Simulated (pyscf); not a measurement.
H₃C–N(CH₃)–Ti(=NH)–N(CH₃)–CH₃ + ammonia (NH₃) → H₃C–N(CH₃)–Ti(NH₂)(NH₂)–N(CH₃)–CH₃, an addition across a multiple bond or ene-type step (singlet surface; H–N broken, N–Ti, H–N formed). Structures and frequencies: ωB97X-D3(BJ)/def2-SVP in PySCF. Energies in kcal/mol from the separated reactants.

Small-basis levels: PySCF, no dispersion term, spherical d functions. AM1 to PM7: differences of heats of formation from MOPAC, which are fitted to 298 K values and so differ in kind from electronic energies by zero-point and thermal terms. GFN2-xTB: tblite. Cost: rough CPU time at the saddle relative to B3LYP/6-31G*+LANL2DZ, from one job on a shared machine.

```json
[
 {"level": "HF/STO-3G", "barrier": "-33.9", "reaction energy": "-103.0", "cost": "0.03"},
 {"level": "HF/3-21G", "barrier": "-24.1", "reaction energy": "-75.1", "cost": "0.07"},
 {"level": "MP2/6-31G*+LANL2DZ", "barrier": "-5.6", "reaction energy": "-41.9", "cost": "0.2"},
 {"level": "B3LYP/STO-3G", "barrier": "-54.0", "reaction energy": "-97.2", "cost": "0.4"},
 {"level": "B3LYP/3-21G", "barrier": "-34.8", "reaction energy": "-68.9", "cost": "0.7"},
 {"level": "B3LYP/LANL2DZ", "barrier": "-15.8", "reaction energy": "-54.2", "cost": "0.7"},
 {"level": "B3LYP/6-31G*+LANL2DZ", "barrier": "___", "reaction energy": "-48.4", "cost": "1"},
 {"level": "M06-2X/6-31G*+LANL2DZ", "barrier": "-15.9", "reaction energy": "-55.4", "cost": "3"},
 {"level": "B3LYP/6-311+G**+LANL2DZ", "barrier": "___", "reaction energy": "-45.4", "cost": "2"},
 {"level": "PBE/def2-SVP", "barrier": "-20.4", "reaction energy": "-51.6", "cost": "2"},
 {"level": "GFN2-xTB", "barrier": "-39.1", "reaction energy": "-79.1", "cost": "–"},
 {"level": "PM6", "barrier": "44.5", "reaction energy": "+14.0", "cost": "–"},
 {"level": "ωB97M-D3(BJ)/def2-TZVP", "barrier": "___", "reaction energy": "-50.6", "cost": "–"}
]
```

Some entries are withheld; supply them.


- B3LYP/6-31G*+LANL2DZ, barrier: -9.8
- B3LYP/6-311+G**+LANL2DZ, barrier: -7.4
- ωB97M-D3(BJ)/def2-TZVP, barrier: -12.2

Against the last row the barrier runs from -41.8 (B3LYP/STO-3G) to +56.7 kcal/mol (PM6). ωB97M-D3(BJ)/def2-TZVP has limits of its own. On the reactant side the descent ends in an adduct with a N–Ti contact, 35.3 kcal/mol under the separated species and 20.5 kcal/mol under the saddle at ωB97X-D3(BJ)/def2-TZVP. At ωB97M-D3(BJ) the saddle lies under the separated reactants, which points to a path from their complex (located at ωB97X-D3(BJ) alone). What is counted as formed (N–Ti) is already present as a longer contact in the reactant adduct; forming that adduct is a step of its own. At the saddle there is also a short H–Ti contact that neither side keeps. At ωB97X-D3(BJ)/def2-TZVP the barrier from the zero used here is -14.8 kcal/mol. H₃C–N(CH₃)–Ti(=NH)–N(CH₃)–CH₃ lies 18.7 kcal/mol over its isomer H₃C–CH₂–N(CH₂–CH₃)–Ti(=NH)–NH₂ (electronic energy, ωB97M-D3(BJ)/def2-TZVP). One saddle was located; it need not be the lowest between these sides.
